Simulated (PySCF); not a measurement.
# AlO: changing the method

Aim: see what other functionals and later steps give for AlO.

Computed with PySCF 2.14.0. Level: method and basis as typed in the scripts.

### Step 1. The system as given

AlO: 2 atoms, charge 0, spin multiplicity 2.

Bond lengths: Al1–O2 1.615 Å.

### Step 2. The base run

input.py

```python
from pyscf import gto, scf

mol = gto.M(
    atom='Al 0 0 0; O 0 0 1.615',
    basis='crenbl',
    ecp={'Al': 'crenbl', 'O': 'crenbl'},
    charge=0,
    spin=1,
    verbose=3,
)
mf = scf.UHF(mol)
mf = mf.newton()
mf.kernel()
mf.mulliken_pop()
mf.dip_moment()
print('orbital energies (hartree):', [e[max(0, n-3):n+3].round(4) for e, n in zip(mf.mo_energy, mol.nelec)])
```

Run with:

```sh
OMP_NUM_THREADS=1 python input.py
```

The log of the run:

```text
WARN: HOMO -0.251056514700357 >= LUMO -0.251056514700357

converged SCF energy = -17.5765719647276  <S^2> = 0.7928596  2S+1 = 2.0424099
 ** Mulliken pop       alpha | beta **
pop of  0 Al 3s       -0.00004 | -0.00004
pop of  0 Al 4s       -0.06478 | -0.07978
pop of  0 Al 5s        0.59591 | 0.75221
pop of  0 Al 6s        0.33184 | 0.25599
pop of  0 Al 3px      -0.00004 | -0.00006
pop of  0 Al 3py      -0.00004 | -0.00006
pop of  0 Al 3pz      -0.00047 | -0.00007
pop of  0 Al 4px      -0.00020 | -0.00033
pop of  0 Al 4py      -0.00020 | -0.00033
pop of  0 Al 4pz      -0.00038 | 0.00003
pop of  0 Al 5px       0.03402 | 0.05388
pop of  0 Al 5py       0.03402 | 0.05388
pop of  0 Al 5pz       0.17523 | 0.00135
pop of  0 Al 6px       0.01029 | 0.02106
pop of  0 Al 6py       0.01029 | 0.02106
pop of  0 Al 6pz       0.05583 | 0.02033
pop of  1 O 2s       -0.02966 | -0.02781
pop of  1 O 3s        0.49836 | 0.45838
pop of  1 O 4s        0.31563 | 0.28437
pop of  1 O 5s        0.19273 | 0.24690
pop of  1 O 2px       0.01599 | 0.01428
pop of  1 O 2py       0.01599 | 0.01428
pop of  1 O 2pz       0.01704 | 0.00128
pop of  1 O 3px       0.16830 | 0.15087
pop of  1 O 3py       0.16830 | 0.15087
pop of  1 O 3pz       0.17525 | 0.01365
pop of  1 O 4px       0.42634 | 0.38495
pop of  1 O 4py       0.42634 | 0.38495
pop of  1 O 4pz       0.47304 | 0.04861
pop of  1 O 5px       0.34531 | 0.37535
pop of  1 O 5py       0.34531 | 0.37535
pop of  1 O 5pz       0.26446 | 0.02458
In total             5.00000 | 4.00000
 ** Mulliken atomic charges   ( Nelec_alpha | Nelec_beta ) **
charge of  0Al =      0.71962  (     1.18127      1.09911 )
charge of  1O =     -0.71962  (     3.81873      2.90089 )
Dipole moment(X, Y, Z, Debye): -0.00000,  0.00000, -2.40393
orbital energies (hartree): [array([-0.5265, -0.5265, -0.3561,  0.0511,  0.0511,  0.1177]), array([-0.4673, -0.4673, -0.3674,  0.0289,  0.0574,  0.0574])]
```

Run time: 1 s. Hardware: 1 thread of Arm Neoverse V1, shared host; peak memory 0.13 GiB.

Base result: E(SCF) = -17.576572 Eh, ⟨S²⟩ = 0.793, μ = 2.40 D.

The bond length is a typed value, not an optimised one.

### Step 3. Gradient

Run 1 changes step after the SCF: analyze → gradient.

input.py, as its differences from that of step 2:

```diff
@@ -13,3 +13,3 @@
 mf.kernel()
-mf.mulliken_pop()
+mf.nuc_grad_method().kernel()
 mf.dip_moment()
```

Run with:

```sh
OMP_NUM_THREADS=1 python input.py
```

The log of the run:

```text
WARN: HOMO -0.251056514700357 >= LUMO -0.251056514700357

converged SCF energy = -17.5765719647276  <S^2> = 0.7928596  2S+1 = 2.0424099
--------------- SecondOrderUHF gradients ---------------
         x                y                z
0 Al     0.0000000000    -0.0000000000     0.0710767384
1 O    -0.0000000000     0.0000000000    -0.0710767384
----------------------------------------------
Dipole moment(X, Y, Z, Debye): -0.00000,  0.00000, -2.40393
orbital energies (hartree): [array([-0.5265, -0.5265, -0.3561,  0.0511,  0.0511,  0.1177]), array([-0.4673, -0.4673, -0.3674,  0.0289,  0.0574,  0.0574])]
```

Wall time 1.2 s (1 thread of Arm Neoverse V1, shared host).

Outcome: E(SCF) = -17.576572 Eh (no change), ⟨S²⟩ = 0.793, μ = 2.40 D, gradient on the second atom -0.0711 Eh/bohr.

### Step 4. Geometry optimisation

Run 2 changes step after the SCF: analyze → optimize.

input.py, as its differences from that of step 2:

```diff
@@ -1,2 +1,3 @@
 from pyscf import gto, scf
+from pyscf.geomopt.geometric_solver import optimize
 
@@ -13,4 +14,5 @@
 mf.kernel()
-mf.mulliken_pop()
-mf.dip_moment()
+mol_eq = optimize(mf, maxsteps=30)
+print('optimised geometry (angstrom)')
+print(mol_eq.tostring('raw'))
 print('orbital energies (hartree):', [e[max(0, n-3):n+3].round(4) for e, n in zip(mf.mo_energy, mol.nelec)])
```

Run with:

```sh
OMP_NUM_THREADS=1 python input.py
```

The log of the run:

```text
converged SCF energy = -17.5765719647276  <S^2> = 0.7928596  2S+1 = 2.0424099
input.py

Current date and time:

#|     Arguments passed to driver run_optimizer():      |#
logIni                    <dir>
maxiter                   30
----------------------------------------------------------
Custom engine selected.
Bonds will be generated from interatomic distances less than 1.20 times sum of covalent radii
6 internal coordinates being used (instead of 6 Cartesians)
Internal coordinate system (atoms numbered from 1):
Distance 1-2
Translation-X 1-2
Translation-Y 1-2
Translation-Z 1-2
Rotation-A 1-2
Rotation-B 1-2
Rotation-C 1-2
> ===== Optimization Info: ====
> Job type: Energy minimization
> Maximum number of optimization cycles: 30
> Initial / maximum trust radius (Angstrom): 0.100 / 0.300
> Convergence Criteria:
> Will converge when all 5 criteria are reached:
>  |Delta-E| < 1.00e-06
>  RMS-Grad  < 3.00e-04
>  Max-Grad  < 4.50e-04
>  RMS-Disp  < 1.20e-03
>  Max-Disp  < 1.80e-03
> === End Optimization Info ===

Geometry optimization cycle 1
Cartesian coordinates (Angstrom)
 Atom        New coordinates             dX        dY        dZ
  Al   0.000000   0.000000   0.000000    0.000000  0.000000  0.000000
   O   0.000000   0.000000   1.615000    0.000000  0.000000 -0.000000

WARN: Mole.unit (angstrom) is changed to Bohr

converged SCF energy = -17.576571964759  <S^2> = 0.79286106  2S+1 = 2.0424114
--------------- SecondOrderUHF_Scanner gradients ---------------
         x                y                z
0 Al     0.0000000000    -0.0000000000     0.0710750861
1 O    -0.0000000000     0.0000000000    -0.0710750861
----------------------------------------------
cycle 1: E = -17.5765719648  dE = -17.5766  norm(grad) = 0.100515
Step    0 : Gradient = 7.108e-02/7.108e-02 (rms/max) Energy = -17.5765719648
Hessian Eigenvalues: 5.00000e-02 5.00000e-02 5.00000e-02 ... 5.00000e-02 5.00000e-02 4.84232e-01

Geometry optimization cycle 2
Cartesian coordinates (Angstrom)
 Atom        New coordinates             dX        dY        dZ
  Al  -0.000000   0.000000  -0.038836   -0.000000  0.000000 -0.038836
   O   0.000000  -0.000000   1.653836    0.000000 -0.000000  0.038836
converged SCF energy = -17.5834278240883  <S^2> = 0.7936138  2S+1 = 2.0431484
--------------- SecondOrderUHF_Scanner gradients ---------------
         x                y                z
0 Al     0.0000000000    -0.0000000000     0.0252630956
1 O    -0.0000000000     0.0000000000    -0.0252630956
----------------------------------------------
cycle 2: E = -17.5834278241  dE = -0.00685586  norm(grad) = 0.0357274
Step    1 : Displace = 3.884e-02/3.884e-02 (rms/max) Trust = 1.000e-01 (=) Grad = 2.526e-02/2.526e-02 (rms/max) E (change) = -17.5834278241 (-6.856e-03) Quality = 1.314
Hessian Eigenvalues: 5.00000e-02 5.00000e-02 5.00000e-02 ... 5.00000e-02 5.00000e-02 3.12115e-01

Geometry optimization cycle 3
Cartesian coordinates (Angstrom)
 Atom        New coordinates             dX        dY        dZ
  Al  -0.000000   0.000000  -0.060252   -0.000000  0.000000 -0.021416
   O   0.000000  -0.000000   1.675252    0.000000 -0.000000  0.021416
converged SCF energy = -17.5846901606859  <S^2> = 0.7937776  2S+1 = 2.0433087
--------------- SecondOrderUHF_Scanner gradients ---------------
         x                y                z
0 Al     0.0000000000    -0.0000000000     0.0065878190
1 O    -0.0000000000     0.0000000000    -0.0065878190
----------------------------------------------
cycle 3: E = -17.5846901607  dE = -0.00126234  norm(grad) = 0.00931658
Step    2 : Displace = 2.142e-02/2.142e-02 (rms/max) Trust = 1.414e-01 (+) Grad = 6.588e-03/6.588e-03 (rms/max) E (change) = -17.5846901607 (-1.262e-03) Quality = 1.235
Hessian Eigenvalues: 5.00000e-02 5.00000e-02 5.00000e-02 ... 5.00000e-02 5.00000e-02 2.30726e-01

Geometry optimization cycle 4
Cartesian coordinates (Angstrom)
 Atom        New coordinates             dX        dY        dZ
  Al  -0.000000   0.000000  -0.067807   -0.000000  0.000000 -0.007555
   O   0.000000  -0.000000   1.682807    0.000000 -0.000000  0.007555
converged SCF energy = -17.5847959234888  <S^2> = 0.79379546  2S+1 = 2.0433262
--------------- SecondOrderUHF_Scanner gradients ---------------
         x                y                z
0 Al     0.0000000000    -0.0000000000     0.0008918563
1 O    -0.0000000000     0.0000000000    -0.0008918563
----------------------------------------------
cycle 4: E = -17.5847959235  dE = -0.000105763  norm(grad) = 0.00126128
Step    3 : Displace = 7.555e-03/7.555e-03 (rms/max) Trust = 2.000e-01 (+) Grad = 8.919e-04/8.919e-04 (rms/max) E (change) = -17.5847959235 (-1.058e-04) Quality = 1.125
Hessian Eigenvalues: 5.00000e-02 5.00000e-02 5.00000e-02 ... 5.00000e-02 5.00000e-02 1.99490e-01

Geometry optimization cycle 5
Cartesian coordinates (Angstrom)
 Atom        New coordinates             dX        dY        dZ
  Al  -0.000000   0.000000  -0.068990   -0.000000  0.000000 -0.001183
   O   0.000000  -0.000000   1.683990    0.000000 -0.000000  0.001183
converged SCF energy = -17.5847979991234  <S^2> = 0.7937946  2S+1 = 2.0433253
--------------- SecondOrderUHF_Scanner gradients ---------------
         x                y                z
0 Al     0.0000000000    -0.0000000000     0.0000383123
1 O    -0.0000000000     0.0000000000    -0.0000383123
----------------------------------------------
cycle 5: E = -17.5847979991  dE = -2.07563e-06  norm(grad) = 5.41818e-05
Step    4 : Displace = 1.183e-03/1.183e-03 (rms/max) Trust = 2.828e-01 (+) Grad = 3.831e-05/3.831e-05 (rms/max) E (change) = -17.5847979991 (-2.076e-06) Quality = 1.041
Hessian Eigenvalues: 5.00000e-02 5.00000e-02 5.00000e-02 ... 5.00000e-02 5.00000e-02 1.90920e-01

Geometry optimization cycle 6
Cartesian coordinates (Angstrom)
 Atom        New coordinates             dX        dY        dZ
  Al  -0.000000   0.000000  -0.069043   -0.000000  0.000000 -0.000053
   O   0.000000  -0.000000   1.684043    0.000000 -0.000000  0.000053
converged SCF energy = -17.5847980029672  <S^2> = 0.79379674  2S+1 = 2.0433274
--------------- SecondOrderUHF_Scanner gradients ---------------
         x                y                z
0 Al     0.0000000000    -0.0000000000     0.0000003663
1 O    -0.0000000000     0.0000000000    -0.0000003663
----------------------------------------------
cycle 6: E = -17.584798003  dE = -3.8438e-09  norm(grad) = 5.18033e-07
Step    5 : Displace = 5.310e-05/5.310e-05 (rms/max) Trust = 3.000e-01 (+) Grad = 3.663e-07/3.663e-07 (rms/max) E (change) = -17.5847980030 (-3.844e-09) Quality = 1.000
Hessian Eigenvalues: 5.00000e-02 5.00000e-02 5.00000e-02 ... 5.00000e-02 5.00000e-02 1.90920e-01
Converged! =D

    #| If this code has benefited your research, please support us by citing: |#
    #| Wang, L.-P.; Song, C.C. (2016) "Geometry optimization made simple with |#
    #| translation and rotation coordinates", J. Chem, Phys. 144, 214108.     |#
    #|                                     |#
optimised geometry (angstrom)
Al         -0.00000000        0.00000000       -0.06904295
O           0.00000000       -0.00000000        1.68404295
orbital energies (hartree): [array([-0.5265, -0.5265, -0.3561,  0.0511,  0.0511,  0.1177]), array([-0.4673, -0.4673, -0.3674,  0.0289,  0.0574,  0.0574])]
```

Run time: 2.4 s. Hardware: 1 thread of Arm Neoverse V1, shared host.

Result: at the starting geometry E(SCF) = -17.576572 Eh (no change), ⟨S²⟩ = 0.793, optimised bond 1.753 Å in 6 steps; the optimisation lowers the energy by 0.224 eV.

Energy and force along the way:

```
step  energy from step 1 (hartree)
   1                      0.000000
   2                     -0.006856
   3                     -0.008118
   4                     -0.008224
   5                     -0.008226
   6                     -0.008226
```

The bond:

```
  bond  before (Å)  after (Å)  change (Å)
Al1–O2       1.615      1.753      +0.138
```

### Step 5. CCSD(T)

Run 3 changes step after the SCF: analyze → ccsd(t).

input.py, as its differences from that of step 2:

```diff
@@ -1,2 +1,2 @@
-from pyscf import gto, scf
+from pyscf import gto, scf, cc
 
@@ -13,3 +13,5 @@
 mf.kernel()
-mf.mulliken_pop()
+mycc = cc.CCSD(mf)
+mycc.kernel()
+mycc.ccsd_t()
 mf.dip_moment()
```

Run with:

```sh
OMP_NUM_THREADS=1 python input.py
```

The log of the run:

```text
WARN: HOMO -0.251056514700357 >= LUMO -0.251056514700357

converged SCF energy = -17.5765719647276  <S^2> = 0.7928596  2S+1 = 2.0424099
E(UCCSD) = -17.75421524536572  E_corr = -0.1776432806381427
UCCSD(T) correction = -0.0068898105545785
Dipole moment(X, Y, Z, Debye): -0.00000,  0.00000, -2.40393
orbital energies (hartree): [array([-0.5265, -0.5265, -0.3561,  0.0511,  0.0511,  0.1177]), array([-0.4673, -0.4673, -0.3674,  0.0289,  0.0574,  0.0574])]
```

Run time: 2.6 s. Hardware: 1 thread of Arm Neoverse V1, shared host; peak memory 0.16 GiB.

Outcome: E(SCF) = -17.576572 Eh (no change), E(CCSD) − E(SCF) = -0.17764 Eh, (T) = -0.00689 Eh, ⟨S²⟩ = 0.793, μ = 2.40 D (of the SCF density).

### Step 6. B3lyp5 (UKS)

Run 4 changes functional: none (Hartree–Fock) → b3lyp5; SCF type: UHF → UKS.

input.py, as its differences from that of step 2:

```diff
@@ -1,2 +1,2 @@
-from pyscf import gto, scf
+from pyscf import gto, dft
 
@@ -10,3 +10,3 @@
 )
-mf = scf.UHF(mol)
+mf = dft.UKS(mol, xc='b3lyp5')
 mf = mf.newton()
```

Run with:

```sh
OMP_NUM_THREADS=1 python input.py
```

The log of the run:

```text
converged SCF energy = -17.9128250769835  <S^2> = 0.75971005  2S+1 = 2.0096866
 ** Mulliken pop       alpha | beta **
pop of  0 Al 3s       -0.00002 | -0.00002
pop of  0 Al 4s       -0.07125 | -0.06125
pop of  0 Al 5s        0.65609 | 0.54214
pop of  0 Al 6s        0.28660 | 0.09750
pop of  0 Al 3px      -0.00008 | -0.00009
pop of  0 Al 3py      -0.00008 | -0.00009
pop of  0 Al 3pz      -0.00046 | -0.00011
pop of  0 Al 4px      -0.00064 | -0.00065
pop of  0 Al 4py      -0.00064 | -0.00065
pop of  0 Al 4pz      -0.00122 | 0.00011
pop of  0 Al 5px       0.08844 | 0.09196
pop of  0 Al 5py       0.08844 | 0.09196
pop of  0 Al 5pz       0.22562 | 0.02153
pop of  0 Al 6px       0.04293 | 0.04753
pop of  0 Al 6py       0.04293 | 0.04753
pop of  0 Al 6pz       0.04756 | 0.01318
pop of  1 O 2s       -0.02913 | -0.02864
pop of  1 O 3s        0.49702 | 0.48398
pop of  1 O 4s        0.27065 | 0.26622
pop of  1 O 5s        0.24427 | 0.25472
pop of  1 O 2px       0.01458 | 0.01416
pop of  1 O 2py       0.01458 | 0.01416
pop of  1 O 2pz       0.01659 | 0.00646
pop of  1 O 3px       0.15656 | 0.15194
pop of  1 O 3py       0.15656 | 0.15194
pop of  1 O 3pz       0.17329 | 0.06947
pop of  1 O 4px       0.36933 | 0.35806
pop of  1 O 4py       0.36933 | 0.35806
pop of  1 O 4pz       0.43223 | 0.19471
pop of  1 O 5px       0.32888 | 0.33708
pop of  1 O 5py       0.32888 | 0.33708
pop of  1 O 5pz       0.25214 | 0.14002
In total             5.00000 | 4.00000
 ** Mulliken atomic charges   ( Nelec_alpha | Nelec_beta ) **
charge of  0Al =      0.70521  (     1.40422      0.89057 )
charge of  1O =     -0.70521  (     3.59578      3.10943 )
Dipole moment(X, Y, Z, Debye): -0.00000,  0.00000, -3.98439
orbital energies (hartree): [array([-0.296 , -0.296 , -0.2761, -0.047 , -0.047 ,  0.027 ]), array([-0.3165, -0.2831, -0.2831, -0.1638, -0.0342, -0.0342])]
```

Wall time 9.2 s (1 thread of Arm Neoverse V1, shared host); peak memory 0.2 GiB.

Result: E(SCF) = -17.912825 Eh, ⟨S²⟩ = 0.760, μ = 3.98 D.

### Step 7. Side by side

```
                  run  E(SCF) (hartree)  from base (eV)  dipole (D)                  after the SCF
                 base        -17.576572               0        2.40                            n/a
             gradient        -17.576572          0.0000        2.40                            n/a
geometry optimisation        -17.576572          0.0000         n/a        bond 1.753 Å, -0.224 eV
              CCSD(T)        -17.576572          0.0000        2.40  CCSD(T) correlation -5.021 eV
         b3lyp5 (UKS)        -17.912825  not comparable        3.98                            n/a
```

SCF columns refer to the geometry typed in the script.

Wall time on 1 thread of Arm Neoverse V1, shared host, start-up included: base 1 s; gradient 1.2 s; geometry optimisation 2.4 s; CCSD(T) 2.6 s; b3lyp5 (UKS) 9.2 s.

In words: Total energies of different functionals can't be compared with each other; differences within one functional can. The dearest run is “b3lyp5 (UKS)”, at 9.2 s against 1 s.
